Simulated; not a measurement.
A nudged elastic band was laid between two geometries of CH4BCl + H (8 atoms, charge 0, multiplicity 2).

The calculation used UKS BHLYP-D4/6-31G*.

| Quantity | Value |
| --- | --- |
| movable images | 7 |
| climbing image | yes |
| spring | 5.0 eV/Å² |
| optimiser | quadratic models (default) |
| start path | through a guess of the saddle point |
| force threshold | 0.05 eV/Å |
| iteration limit | 60 |
| end points | relaxed |

Image 0:

```xyz
8
Properties=species:S:1:pos:R:3
B 0.018 0.002 -0.172
H -0.055 -0.161 0.999
C 1.371 0.025 -0.933
H 1.799 -0.981 -0.897
H 1.301 0.326 -1.973
H 2.089 0.664 -0.420
Cl -1.517 0.183 -1.013
H -0.111 -0.058 3.564
```

Image 8:

```xyz
8
Properties=species:S:1:pos:R:3
B -0.176 0.095 -0.555
H 0.009 -0.051 2.403
C 1.318 0.046 -0.969
H 1.615 -1.005 -0.981
H 1.501 0.448 -1.965
H 1.964 0.545 -0.252
Cl -1.532 0.030 -1.640
H 0.194 -0.108 3.114
```

Problem. Which bonds break or form, and what moves?

Solution. Bonds broken: B1–H2. Bonds formed: H2–H8. CH4BCl + H becomes CH3BCl + H2.

Problem. What energy profile does the band end with?

Solution. It converged. The highest image is number 4 of 0 to 8, 10.6 kcal/mol above the first end and 8.8 kcal/mol above the last; the last end lies 1.8 kcal/mol above the first. A vibrational analysis at the climbing image gives one clearly imaginary mode, 1135i cm⁻¹: a first-order saddle point.

| image | path coordinate (Å) | energy (kcal/mol) | B1–H2 (Å) | H2–H8 (Å) |
| --- | --- | --- | --- | --- |
| 0 | 0.00 | 0.0 | 1.18 | 2.57 |
| 1 | 0.37 | 0.1 | 1.18 | 2.26 |
| 2 | 0.75 | 0.9 | 1.19 | 1.86 |
| 3 | 1.12 | 3.6 | 1.21 | 1.45 |
| 4 | 1.49 | 10.6 | 1.51 | 0.92 |
| 5 | 2.06 | 4.3 | 2.06 | 0.75 |
| 6 | 2.64 | 2.0 | 2.62 | 0.74 |
| 7 | 3.21 | 1.8 | 2.86 | 0.74 |
| 8 | 3.79 | 1.8 | 2.97 | 0.74 |

Problem. What is the geometry of the highest image?

Solution. 
```xyz
8
Properties=species:S:1:pos:R:3:forces:R:3
B 0.011 0.045 -0.057 0.00 0.04 -0.01
H -0.017 -0.013 1.452 0.00 -0.03 0.00
C 1.362 0.038 -0.814 0.00 -0.02 0.00
H 1.685 -1.004 -0.887 0.01 0.00 0.00
H 1.299 0.430 -1.827 0.00 0.00 0.00
H 2.141 0.563 -0.266 0.00 0.00 0.00
Cl -1.556 0.024 -0.818 0.00 -0.01 0.00
H -0.031 -0.084 2.372 0.00 0.01 0.01
```

Problem. What are the harmonic wavenumbers there?

Solution. 1135i, 62, 111, 212, 314, 685, 749, 975, 1077, 1132, 1215, 1417, 1519, 1541, 1582, 3114, 3185, 3222 cm⁻¹.

The run took 5.6 min on 1 thread of Arm Neoverse V1, on a shared host, peak memory 0.14 GiB.
